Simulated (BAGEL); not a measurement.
# CH3FOS (SMILES O=[SH]CF): RI-MP2/def2-SVPD (density fitting with qzvpp-jkfit)

Aim: the energy change on altering one bond length of CH3FOS at RI-MP2/def2-SVPD (density fitting with qzvpp-jkfit), from 2 runs. 

The results are computed with BAGEL 1.2.2.

2 further runs of the same task are left out: 1 that didn't finish, 1 set aside as unsound or not needed. Runs told in other sessions of the task aren't counted.

## Step 1: Starting point

CH3FOS has 7 atoms, charge 0, and is taken as a singlet. SMILES: `O=[SH]CF`. Geometry: relaxed at GFN2-xTB. This is one conformer, not always the lowest.

Bond lengths: O1–S2 1.452 Å, S2–C3 1.886 Å, C3–F4 1.359 Å, S2–H5 1.425 Å, C3–H6 1.092 Å, C3–H7 1.092 Å. Angles: O1–S2–C3 106.7°, S2–C3–F4 108.7°, O1–S2–H5 104.6°, C3–S2–H5 87.9°, S2–C3–H6 109.2°, S2–C3–H7 109.5°, F4–C3–H6 108.5°, F4–C3–H7 108.0°, H6–C3–H7 112.9°.

## Step 2: The energy at RI-MP2/def2-SVPD (density fitting with qzvpp-jkfit)

The input, input.json:

```json
{ "bagel": [

{
  "title": "molecule",
  "basis": "def2-svpd.json",
  "df_basis": "qzvpp-jkfit",
  "angstrom": true,
  "geometry": [
    { "atom": "O", "xyz": [      -1.695160,      -0.503800,      -1.016040 ] },
    { "atom": "S", "xyz": [      -1.156090,       0.355800,       0.022880 ] },
    { "atom": "C", "xyz": [       0.623450,      -0.196970,       0.316460 ] },
    { "atom": "F", "xyz": [       0.628630,      -1.156330,       1.278890 ] },
    { "atom": "H", "xyz": [      -0.634220,       1.482230,      -0.676970 ] },
    { "atom": "H", "xyz": [       1.021130,      -0.628730,      -0.604340 ] },
    { "atom": "H", "xyz": [       1.212260,       0.647790,       0.679130 ] }
  ]
},

{
  "title": "hf"
},

{
  "title": "mp2",
  "ncore": 8
}

]}
```

The basis set def2-SVPD is read from a file made from the Basis Set Exchange's data (not shown).

Run with:

```sh
BAGEL_NUM_THREADS=1 BAGEL input.json > input.out
```

The log of the run:

```text
* using 1 threads per process

  ===============================================================
  ===============================================================

  *** Geometry ***

  { "atom" : "O", "xyz" : [     -3.203388,     -0.952044,     -1.920037 ] },
  { "atom" : "S", "xyz" : [     -2.184693,      0.672365,      0.043237 ] },
  { "atom" : "C", "xyz" : [      1.178150,     -0.372219,      0.598023 ] },
  { "atom" : "F", "xyz" : [      1.187939,     -2.185147,      2.416752 ] },
  { "atom" : "H", "xyz" : [     -1.198502,      2.801009,     -1.279288 ] },
  { "atom" : "H", "xyz" : [      1.929656,     -1.188128,     -1.142037 ] },
  { "atom" : "H", "xyz" : [      2.290839,      1.224146,      1.283370 ] },

  Number of auxiliary basis functions:      411

  Since a DF basis is specified, we compute 2- and 3-index integrals:
    o Being stored without compression. Storage requirement is 0.045 GB

  Number of basis functions:      117
  Number of electrons      :       42

    * METHOD: MOLECULE                             0.20

  *** RHF ***

  === Nuclear Repulsion ===
   175.5805982048

      * DIIS with orbital gradients will be used.

  === RHF iteration (def2-svpd.json) ===
      0       -610.67560096          0.02195089           0.09
      1       -610.81355827          0.02021912           0.09
      2       -611.06816182          0.00214000           0.09
      3       -611.07138801          0.00105657           0.09
      4       -611.07224012          0.00018730           0.09
      5       -611.07228045          0.00006845           0.09
      6       -611.07228555          0.00002659           0.09
      7       -611.07228674          0.00000650           0.09
      8       -611.07228683          0.00000300           0.09
      9       -611.07228684          0.00000142           0.09
     10       -611.07228685          0.00000052           0.09
     11       -611.07228685          0.00000024           0.09
     12       -611.07228685          0.00000009           0.09
     13       -611.07228685          0.00000004           0.09
     14       -611.07228685          0.00000001           0.09
     15       -611.07228685          0.00000001           0.09
    * SCF iteration converged.

    * Permanent dipole moment:
           (   -1.052705,    -1.272043,    -0.271144) a.u.

    * METHOD: HF                                   1.63

  *** RHF ***

  === Nuclear Repulsion ===
   175.5805982048

      * DIIS with orbital gradients will be used.

  === RHF iteration (def2-svpd.json) ===
      0       -611.07228685          0.00000001           0.09
    * SCF iteration converged.

    * Permanent dipole moment:
           (   -1.052705,    -1.272043,    -0.271144) a.u.

  === DF-MP2 calculation ===

    * freezing 8 orbitals
    * 3-index integral transformation done
    * assembly done

      MP2 correlation energy:   -0.6832700903      0.08

      MP2 total energy:       -611.7555569374

    * METHOD: MP2                                  0.27

  ===============================================================
```

It took 2.3 s on 1 thread of Arm Neoverse V1, shared host; peak memory 0.14 GiB.

## Step 3: The distorted shape

The input, input.json:

```json
{ "bagel" : [

{
  "title" : "molecule",
  "basis" : "def2-svpd.json",
  "df_basis" : "qzvpp-jkfit",
  "angstrom" : true,
  "geometry" : [
    { "atom" : "O", "xyz" : [   -1.776013,   -0.632727,   -1.171863 ] },
    { "atom" : "S", "xyz" : [   -1.156090,    0.355800,    0.022880 ] },
    { "atom" : "C", "xyz" : [    0.623450,   -0.196970,    0.316460 ] },
    { "atom" : "F", "xyz" : [    0.628630,   -1.156330,    1.278890 ] },
    { "atom" : "H", "xyz" : [   -0.634220,    1.482230,   -0.676970 ] },
    { "atom" : "H", "xyz" : [    1.021130,   -0.628730,   -0.604340 ] },
    { "atom" : "H", "xyz" : [    1.212260,    0.647790,    0.679130 ] }
  ]
},
{
  "title" : "hf"
},
{
  "title" : "mp2",
  "ncore" : 8
}

]}
```

The basis set def2-SVPD is read from a file made from the Basis Set Exchange's data (not shown).

Run with:

```sh
BAGEL_NUM_THREADS=1 BAGEL input.json > input.out
```

The log of the run:

```text
* using 1 threads per process

  ===============================================================
  ===============================================================

  *** Geometry ***

  { "atom" : "O", "xyz" : [     -3.356178,     -1.195681,     -2.214500 ] },
  { "atom" : "S", "xyz" : [     -2.184693,      0.672365,      0.043237 ] },
  { "atom" : "C", "xyz" : [      1.178150,     -0.372219,      0.598023 ] },
  { "atom" : "F", "xyz" : [      1.187939,     -2.185147,      2.416752 ] },
  { "atom" : "H", "xyz" : [     -1.198502,      2.801009,     -1.279288 ] },
  { "atom" : "H", "xyz" : [      1.929656,     -1.188128,     -1.142037 ] },
  { "atom" : "H", "xyz" : [      2.290839,      1.224146,      1.283370 ] },

  Number of auxiliary basis functions:      411

  Since a DF basis is specified, we compute 2- and 3-index integrals:
    o Being stored without compression. Storage requirement is 0.045 GB

  Number of basis functions:      117
  Number of electrons      :       42

    * METHOD: MOLECULE                             0.20

  *** RHF ***

  === Nuclear Repulsion ===
   168.2332411604

      * DIIS with orbital gradients will be used.

  === RHF iteration (def2-svpd.json) ===
      0       -610.59712692          0.02358276           0.09
      1       -610.59775749          0.02674657           0.09
      2       -611.04285171          0.00297088           0.09
      3       -611.04920824          0.00157583           0.09
      4       -611.05144658          0.00032368           0.09
      5       -611.05165674          0.00015613           0.09
      6       -611.05171068          0.00007639           0.09
      7       -611.05172714          0.00002330           0.09
      8       -611.05172822          0.00001492           0.09
      9       -611.05172850          0.00000491           0.09
     10       -611.05172856          0.00000269           0.09
     11       -611.05172858          0.00000158           0.09
     12       -611.05172859          0.00000071           0.09
     13       -611.05172859          0.00000035           0.09
     14       -611.05172859          0.00000019           0.09
     15       -611.05172859          0.00000010           0.09
     16       -611.05172859          0.00000004           0.09
     17       -611.05172859          0.00000002           0.09
     18       -611.05172859          0.00000001           0.09
     19       -611.05172859          0.00000000           0.09
    * SCF iteration converged.

    * Permanent dipole moment:
           (   -1.342061,    -1.504001,    -0.519290) a.u.

    * METHOD: HF                                   1.98

  *** RHF ***

  === Nuclear Repulsion ===
   168.2332411604

      * DIIS with orbital gradients will be used.

  === RHF iteration (def2-svpd.json) ===
      0       -611.05172859          0.00000000           0.09
    * SCF iteration converged.

    * Permanent dipole moment:
           (   -1.342060,    -1.504001,    -0.519290) a.u.

  === DF-MP2 calculation ===

    * freezing 8 orbitals
    * 3-index integral transformation done
    * assembly done

      MP2 correlation energy:   -0.6931606337      0.08

      MP2 total energy:       -611.7448892213

    * METHOD: MP2                                  0.27

  ===============================================================
```

Run time: 2.6 s. Hardware: 1 thread of Arm Neoverse V1, shared host; peak memory 0.14 GiB.

## Step 4: Outcome

At RI-MP2/def2-SVPD (density fitting with qzvpp-jkfit), 8 core orbitals frozen:

| quantity | value |
| --- | --- |
| first shape: total energy | -611.75556 Eh |
| first shape: correlation energy (8 core orbitals frozen) | -683.3 mEh |
| distorted shape: total energy | -611.74489 Eh |
| distorted shape: correlation energy (8 core orbitals frozen) | -693.2 mEh |
| energy change with the O1–S2 bond stretched from 1.452 to 1.670 Å | 0.290 eV |

**Reading.** With the O1–S2 bond stretched from 1.452 to 1.670 Å the energy rises by 0.29 eV (28.0 kJ/mol). The first shape isn't relaxed at this level, so the change isn't measured from a minimum.
